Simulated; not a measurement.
PH, multiplicity 3 (the spin of the measured ground state), most abundant isotopes (1.0078 and 30.9738 u). Constants from fifth-degree fits in 1/R to seven points on the lowest solution found; no spin–orbit coupling, no relativity up to Kr; ω_e x_e and α_e move by some per cent with the fit.

Cores are frozen in the correlated methods. CBS(a, b) extrapolates the correlation energy as X⁻³ and adds the Hartree–Fock energy of set b.

Run with an electronic-structure code (Gaussian orbitals). Each number belongs to the level named beside it.

```csv
level,r_e (Å),ω_e (cm⁻¹),ω_e x_e (cm⁻¹),α_e (cm⁻¹)
PBE/def2-TZVPP,1.4403,2288.5,39.4,0.240
"CCSD(T)/CBS(aug-cc-pV(Q+d)Z, aug-cc-pV(5+d)Z)",1.4236,2369.3,43.3,0.249
```

Q: Predict ω_e, ω_e x_e, B_e and the fall in zero-point energy on putting deuterium (2.014102 u) for H, at CCSD(T)/CBS(aug-cc-pV(Q+d)Z, aug-cc-pV(5+d)Z).

A: 
The curve stays; ρ = √(μ_H/μ_D) = √(0.97607/1.89113) = 0.71842. ω_e scales with ρ: 1702 cm⁻¹; ω_e x_e and B_e with ρ²: 22.4 and 4.399 cm⁻¹. The zero-point energy falls by 328 cm⁻¹, by which D₀ of the deuteride is larger.

The program is a code for electronic structure.
